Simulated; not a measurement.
# BCCD(T)/def2-TZVPP run of [NH4]+ (SMILES [NH4+])

Aim: the vertical ionisation energy of [NH4]+ at BCCD(T)/def2-TZVPP, from 2 runs. 

Program for the calculation: unnamed code.

### Step 1. Starting point

[NH4]+: 5 atoms, total charge +1, spin state singlet. As SMILES, `[NH4+]`. Geometry: relaxed at PBE0-D4/def2-TZVP.

Bond lengths: N1–H2 1.024 Å, N1–H3 1.024 Å, N1–H4 1.024 Å, N1–H5 1.024 Å. Angles: H2–N1–H3 109.5°, H2–N1–H4 109.5°, H2–N1–H5 109.5°, H3–N1–H4 109.5°, H3–N1–H5 109.5°, H4–N1–H5 109.5°.

### Step 2. A single-point energy at BCCD(T)/def2-TZVPP

The input, in.yaml:

```yaml
crystal:
  periodic: [false, false, false]
  atoms:
    - symbol: N
      position_ang: [0.000010, 0.000010, -0.000000]
    - symbol: H
      position_ang: [0.453330, -0.447860, 0.801010]
    - symbol: H
      position_ang: [-0.972430, 0.216180, 0.235210]
    - symbol: H
      position_ang: [0.023940, -0.633460, -0.803650]
    - symbol: H
      position_ang: [0.495160, 0.865130, -0.232580]
basis:
  gaussian:
    orbitals: def2-TZVPP
total_charge: 1
correlation:
  method: bccd_t
  frozen_orbitals: {H: 0, "N": 1}
accuracy: high
scf:
  omitted_lower_state_checks: [cluster_reference, increment]
```

On the command line:

```
$ dft run in.yaml --threads 1 --pin off --max-ram 3480MiB --events-out events.jsonl --progress --plain --runs-dir runs
```

Standard output, shortened:

```text
Warning: RAYON_NUM_THREADS=1 ignored (pool sized by the plan → 1); use --threads N
Functional definition: HF
  name "HF"
[...]
1521 factors; integrals over basis functions are off by at most 3.6e-9 eV
[...]
mean field -1539.24046092 eV, -56.5660436042 hartree, gradient 8.6e-9 eV, S^2 0.000000; 0 other end points of the search recorded, 0 dependent functions left out
1 core orbitals not correlated: weight in the atoms' cores, before any rotation towards them, 1.000 or more for the frozen orbitals, at most 0.000 for the correlated occupied ones
reference -1539.24046092 eV, -56.5660436042 hartree; 4, 4 occupied and 82, 82 virtual orbitals, 1521 factors
second order -6.21659024 eV of doubles, -0.00000000 eV of singles
cycle   1  -6.48624000 eV  change   -2.7e-1 eV  update   3.6e-2
[...]
cycle  18  -6.63074113 eV  change   5.8e-10 eV  update  3.4e-10
perturbative correction -0.18244281 eV, -0.0067046498 hartree
Total energy: -1546.05364486 eV, -56.8164234959 hartree
Checks for a lower state left out: cluster_reference, increment
```

Run time: 6.9 s. Hardware: 1 thread of Arm Neoverse V1, shared host; peak memory 0.62 GiB.

### Step 3. Doublet [NH4]2+

The input, run.yaml:

```yaml
crystal:
  periodic: [false, false, false]
  atoms:
    - {symbol: N, position_ang: [0.000010, 0.000010, -0.000000]}
    - {symbol: H, position_ang: [0.453330, -0.447860, 0.801010]}
    - {symbol: H, position_ang: [-0.972430, 0.216180, 0.235210]}
    - {symbol: H, position_ang: [0.023940, -0.633460, -0.803650]}
    - {symbol: H, position_ang: [0.495160, 0.865130, -0.232580]}
basis:
  gaussian:
    orbitals: def2-TZVPP
total_charge: 2
magnetization:
  spin_polarized: true
  initial_magnetization: 1
correlation:
  method: bccd_t
  frozen_orbitals: {H: 0, "N": 1}
accuracy: high
scf:
  omitted_lower_state_checks: [cluster_reference, increment]
```

On the command line:

```
$ dft run run.yaml --threads 1 --pin off --max-ram 3480MiB --events-out events.jsonl --progress --plain --runs-dir runs
```

Standard output, shortened:

```text
Warning: RAYON_NUM_THREADS=1 ignored (pool sized by the plan → 1); use --threads N
Functional definition: HF
  name "HF"
[...]
1521 factors; integrals over basis functions are off by at most 3.6e-9 eV
[...]
mean field -1513.84470876 eV, -55.6327669263 hartree, gradient 1.0e-8 eV, S^2 0.756011; 14 other end points of the search recorded, 0 dependent functions left out
1 core orbitals not correlated: weight in the atoms' cores, before any rotation towards them, 1.000 or more for the frozen orbitals, at most 0.000 for the correlated occupied ones
reference -1513.84470876 eV, -55.6327669263 hartree; 4, 3 occupied and 82, 83 virtual orbitals, 1521 factors
second order -4.85786371 eV of doubles, -0.00000000 eV of singles
cycle   1  -5.23622571 eV  change   -3.8e-1 eV  update   3.4e-2
[...]
cycle  34  -5.36647223 eV  change  -6.9e-11 eV  update  7.7e-10
perturbative correction -0.12908368 eV, -0.0047437376 hartree
Total energy: -1519.34026467 eV, -55.8347248808 hartree
Checks for a lower state left out: cluster_reference, increment
```

Run time: 26 s. Hardware: 1 thread of Arm Neoverse V1, shared host; peak memory 1.2 GiB.

### Step 4. Summary of results

Level: BCCD(T)/def2-TZVPP, 1 core orbital frozen.

| quantity | value |
| --- | --- |
| singlet [NH4]+: total energy | -56.81642 Eh |
| singlet [NH4]+: correlation energy (1 core orbital frozen) | -250.4 mEh |
| singlet [NH4]+: (T) correction | -6.70 mEh |
| doublet [NH4]2+: total energy | -55.83472 Eh |
| doublet [NH4]2+: correlation energy (1 core orbital frozen) | -202.0 mEh |
| doublet [NH4]2+: (T) correction | -4.74 mEh |
| doublet [NH4]2+: ⟨S²⟩ of the reference determinant | 0.756 |
| vertical ionisation energy (to the doublet dication) | 26.713 eV |

What this shows: The vertical ionisation energy comes to 26.71 eV (616 kcal/mol). The triples (singlet [NH4]+) make up 2.7 % of the correlation energy. The triples (doublet [NH4]2+) make up 2.3 % of the correlation energy.
